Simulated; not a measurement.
Input file:

```yaml
crystal:
  periodic: [false, false, false]
  atoms:
    - {symbol: N, position_ang: [0.000000, 0.000000, 0.000000]}
    - {symbol: H, position_ang: [0.000000, 0.000000, 1.672000]}
basis:
  gaussian: {orbitals: aug-cc-pVDZ}
magnetization: {spin_polarized: true, initial_magnetization: 0}
hamiltonian: {xc: hf}
output: {forces: true, orbitals: {seedname: orbitals}}
```

```sh
$ dft run in.yaml --threads 1 --pin off --events-out ev --progress --plain --max-ram 2393MiB
```

Roughly how long does this take on 1 thread of Arm Neoverse V1, shared host, and how much host memory?

0.3 s wall and 0.06 GiB.

```
313 factors; integrals over basis functions are off by at most 1.2e-3 eV
mean field evaluation 1: about -1489.5229 eV, gradient 5.0e0 eV
mean field evaluation 2: about -1489.5228 eV, gradient 5.0e0 eV
mean field evaluation 4: about -1489.8011 eV, gradient 5.1e-1 eV
mean field evaluation 8: about -1489.8057 eV, gradient 2.9e-4 eV
mean field evaluation 16: about -1489.8313 eV, gradient 5.8e-1 eV
mean field evaluation 32: about -1491.5692 eV, gradient 3.1e0 eV
mean field evaluation 64: about -1490.8954 eV, gradient 3.9e0 eV
mean field evaluation 96: about -1489.0309 eV, gradient 8.0e-1 eV
mean field -1492.47359861 eV, -54.8473931140 hartree, gradient 1.6e-5 eV, S^2 1.593809; 8 other end points of the search recorded, 0 dependent functions left out
the calculation of the forces begins
reference -1492.47359861 eV, -54.8473931140 hartree; 4, 4 occupied and 28, 28 virtual orbitals, 313 factors
Total energy: -1492.47359861 eV, -54.8473931140 hartree
Atom 0 at     0.000000     0.000000     0.000000 Å, force    -0.000000    -0.000000     1.790415 eV/Å
Atom 1 at     0.000000     0.000000     1.672000 Å, force     0.000000     0.000000    -1.790415 eV/Å
Dipole moment:     0.000000     0.000000     0.078936 e Å
```

Forces (eV/Å):
```
N    0.000  0.000  1.790
H    0.000  0.000 -1.790
```
